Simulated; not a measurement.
Species: CH3S, SMILES `C[S+]` (charge 1, multiplicity 3).

### Question
Give a relaxed geometry from B3LYP-D3(BJ)/def2-TZVP.

### Answer
The end point of this relaxation (outside a Z-matrix the atoms follow the SMILES, hydrogens last).
Z-matrix (Å, degrees):
```
C
H 1 1.1001
H 1 1.1001 2 109.79
H 1 1.1001 2 109.79 3 -120.79
S 1 1.7367 2 109.15 4 -119.60
```
